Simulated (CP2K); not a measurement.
# AlCl (SMILES [Al][Cl]): PBE/TZV2P-MOLOPT-PBE-GTH (core potential)

Aim: the vertical singlet–triplet gap of AlCl at PBE/TZV2P-MOLOPT-PBE-GTH (core potential), from 2 runs. 

The calculation is run with CP2K 2026.2.

1 further run of the same task is left out (set aside as unsound or not needed).

## 1. The structure to begin with

The species is AlCl (2 atoms), meant as a singlet with charge 0. As SMILES, `[Al][Cl]`. The bond length is the measured one.

Bond lengths: Al1–Cl2 2.130 Å.

## 2. The energy at PBE/TZV2P-MOLOPT-PBE-GTH (core potential)

Contents of qs.inp:

```
&GLOBAL
   PROJECT_NAME qs
   RUN_TYPE ENERGY
   PRINT_LEVEL MEDIUM
&END
&FORCE_EVAL
   METHOD QS
   &DFT
      BASIS_SET_FILE_NAME BASIS_MOLOPT_UZH
      POTENTIAL_FILE_NAME POTENTIAL_UZH
      CHARGE 0
      MULTIPLICITY 1
      ! Quickstep
      &QS
         METHOD GPW
         EPS_DEFAULT 1.0E-10
      &END
      ! plane-wave cutoff in Ry
      &MGRID
         CUTOFF 400
         REL_CUTOFF 50
         NGRIDS 4
      &END
      &POISSON
         PERIODIC NONE
         POISSON_SOLVER MULTIPOLE
      &END
      &SCF
         SCF_GUESS ATOMIC
         EPS_SCF 1.0E-06
         MAX_SCF 80
         ADDED_MOS 3
         &DIAGONALIZATION
            ALGORITHM STANDARD
         &END
         &MIXING
            METHOD DIRECT_P_MIXING
            ALPHA 0.4
         &END
      &END
      &XC
         &XC_FUNCTIONAL PBE
         &END
      &END
      ! extra output
      &PRINT
         &MOMENTS
            PERIODIC F
            REFERENCE COM
            MAX_MOMENT 1
         &END
         &MO ON
            ENERGIES T
            OCCUPATION_NUMBERS T
            NDIGITS 6
            &EACH
               QS_SCF 0
            &END
            ADD_LAST NUMERIC
         &END
         &HIRSHFELD OFF
         &END
      &END
   &END
   &SUBSYS
      ! vacuum box
      &CELL
         ABC [angstrom] 7 7 9.1
         PERIODIC NONE
      &END
      &COORD
         UNIT bohr
         Al     0.0000000     0.0000000     0.0000000
         Cl     0.0000000     0.0000000     4.0253302
      &END
      &TOPOLOGY
         &CENTER_COORDINATES
         &END
      &END
      &KIND Al
         BASIS_SET TZV2P-MOLOPT-PBE-GTH-q3
         POTENTIAL GTH-PBE-q3
      &END
      &KIND Cl
         BASIS_SET TZV2P-MOLOPT-PBE-GTH-q7
         POTENTIAL GTH-PBE-q7
      &END
   &END
&END
```

Run with:

```console
$ OMP_NUM_THREADS=1 cp2k.psmp -i qs.inp > qs.out 2>&1
```

Log:

```text
CP2K| version string:                                       CP2K version 2026.2
[...]
 GLOBAL| Method name                                                        CP2K
[...]
 GLOBAL| Run type                                                         ENERGY
[...]
 DFT| Spin restricted Kohn-Sham (RKS) calculation                            RKS
 DFT| Multiplicity                                                             1
[...]
 DFT| Charge                                                                   0
[...]
 FUNCTIONAL| PBE:
 QS| Method:                                                                 GPW
[...]
 QS| Density cutoff [a.u.]:                                                200.0
[...]
 QS| Relative density cutoff [a.u.]:                                        25.0
[...]
                             - Atoms:                                          2
[...]
                             - Spherical basis functions:                     58
[...]
 Number of electrons:                                                         10
[...]
     1 P_Mix/Diag. 0.40E+00    0.7     0.42216758       -16.9717482871 -1.70E+01
[...]
    12 DIIS/Diag.  0.18E-05    0.7     0.00000067       -17.0514479468 -4.26E-14
  *** SCF run converged in    12 steps ***
[...]
  Overlap energy of the core charge distribution:               0.00000000019903
  Self energy of the core charge distribution:                -39.34345050389845
  Core Hamiltonian energy:                                      8.78412477584691
  Hartree energy:                                              17.10390948167860
  Exchange-correlation energy:                                 -3.59603170063215
  Total energy:                                               -17.05144794680606
[...]
                     Mulliken Population Analysis
 #  Atom  Element  Kind  Atomic population                           Net charge
       1     Al       1          2.677848                              0.322152
       2     Cl       2          7.322152                             -0.322152
 # Total charge                             10.000000                 -0.000000
[...]
  Dipole moment [Debye]
    X=  0.3443418E-11 Y=  0.3443143E-11 Z= -0.1410891E+01  Total=      1.4108911
 ENERGY| Total FORCE_EVAL ( QS ) energy [hartree]            -17.051447946806061
[...]
```

It took 9.3 s on 1 thread of Arm Neoverse V1, shared host; peak memory 0.47 GiB.

## 3. The triplet at the same level

Contents of molecule.xyz:

```xyz
2

Al     0.000000     0.000000     0.000000
Cl     0.000000     0.000000     2.130113
```

Contents of mol.inp:

```
&GLOBAL
  PROJECT_NAME mol
  RUN_TYPE ENERGY
  PRINT_LEVEL MEDIUM
&END

&FORCE_EVAL
  METHOD Quickstep
  &DFT
    BASIS_SET_FILE_NAME BASIS_MOLOPT_UZH
    POTENTIAL_FILE_NAME POTENTIAL_UZH
    CHARGE 0
    MULTIPLICITY 3
    UNRESTRICTED_KOHN_SHAM T
    &QS
      METHOD GPW
      EPS_DEFAULT 1.0E-10
    &END
    # real-space grids
    &MGRID
      CUTOFF 400
      REL_CUTOFF 50
      NGRIDS 4
    &END
    &POISSON
      PERIODIC NONE
      POISSON_SOLVER MULTIPOLE
    &END
    # SCF settings
    &SCF
      SCF_GUESS ATOMIC
      EPS_SCF 1.0E-06
      MAX_SCF 40
      &OT ON
        MINIMIZER DIIS
        PRECONDITIONER FULL_ALL
      &END
      &OUTER_SCF
        EPS_SCF 1.0E-06
        MAX_SCF 8
      &END
    &END
    &XC
      &XC_FUNCTIONAL PBE
      &END
    &END
    # extra output
    &PRINT
      &MOMENTS
        PERIODIC F
        REFERENCE COM
        MAX_MOMENT 1
      &END
      &MO_CUBES
        NLUMO 3
        NHOMO -1
        WRITE_CUBE F
      &END
      &HIRSHFELD OFF
      &END
    &END
  &END
  &SUBSYS
    # box in angstrom
    &CELL
      ABC [angstrom] 7 7 9.1
      PERIODIC NONE
    &END
    &TOPOLOGY
      COORD_FILE_NAME molecule.xyz
      COORD_FILE_FORMAT XYZ
      &CENTER_COORDINATES
      &END
    &END
    &KIND Al
      BASIS_SET TZV2P-MOLOPT-PBE-GTH-q3
      POTENTIAL GTH-PBE-q3
    &END
    &KIND Cl
      BASIS_SET TZV2P-MOLOPT-PBE-GTH-q7
      POTENTIAL GTH-PBE-q7
    &END
  &END
&END
```

Run with:

```console
$ OMP_NUM_THREADS=1 cp2k.psmp -i mol.inp -o mol.out
```

Log:

```text
CP2K| version string:                                       CP2K version 2026.2
[...]
 GLOBAL| Method name                                                        CP2K
[...]
 GLOBAL| Run type                                                         ENERGY
[...]
 DFT| Spin unrestricted (spin-polarized) Kohn-Sham calculation               UKS
 DFT| Multiplicity                                                             3
[...]
 DFT| Charge                                                                   0
[...]
 FUNCTIONAL| PBE:
 QS| Method:                                                                 GPW
[...]
 QS| Density cutoff [a.u.]:                                                200.0
[...]
 QS| Relative density cutoff [a.u.]:                                        25.0
[...]
                             - Atoms:                                          2
[...]
                             - Spherical basis functions:                     58
[...]
 Number of electrons:                                                          6
[...]
     1 OT DIIS     0.15E+00    1.1     0.06368923       -16.6583550852 -1.67E+01
[...]
    26 OT DIIS     0.15E+00    1.1     0.00000043       -16.9514454953 -3.93E-10
  *** SCF run converged in    26 steps ***
[...]
  Overlap energy of the core charge distribution:               0.00000000019903
  Self energy of the core charge distribution:                -39.34345050389845
  Core Hamiltonian energy:                                      8.81077187868024
  Hartree energy:                                              17.19458297691098
  Exchange-correlation energy:                                 -3.61334984714719
  Total energy:                                               -16.95144549525540
[...]
                     Mulliken Population Analysis
 #  Atom  Element  Kind  Atomic population (alpha,beta) Net charge  Spin moment
       1     Al       1         2.291786     0.427740     0.280474     1.864046
       2     Cl       2         3.708214     3.572260    -0.280474     0.135954
 # Total charge and spin        6.000000     4.000000     0.000000     2.000000
[...]
  Dipole moment [Debye]
    X=  0.5481534E-06 Y= -0.1508264E-05 Z= -0.1935156E+01  Total=      1.9351557
[...]
 HOMO - LUMO gap [eV] :    3.115596
 ENERGY| Total FORCE_EVAL ( QS ) energy [hartree]            -16.951445495255399
[...]
```

It took 32 s on 1 thread of Arm Neoverse V1, shared host; peak memory 0.58 GiB.

## 4. Results

At PBE/TZV2P-MOLOPT-PBE-GTH (core potential):

| quantity | value |
| --- | --- |
| singlet: total energy | -17.05145 Eh |
| singlet: dipole moment | 1.41 D |
| singlet: HOMO energy | -5.89 eV |
| singlet: LUMO energy | -2.19 eV |
| singlet: HOMO–LUMO gap | 3.69 eV |
| triplet: total energy | -16.95145 Eh |
| triplet: dipole moment | 1.94 D |
| triplet: HOMO energy (highest over α and β) | -3.19 eV |
| triplet: ⟨S²⟩ | 2.003 |
| vertical energy of the triplet above the singlet | 2.721 eV |

In words: At this shape the triplet lies 2.72 eV (63 kcal/mol) above the singlet.
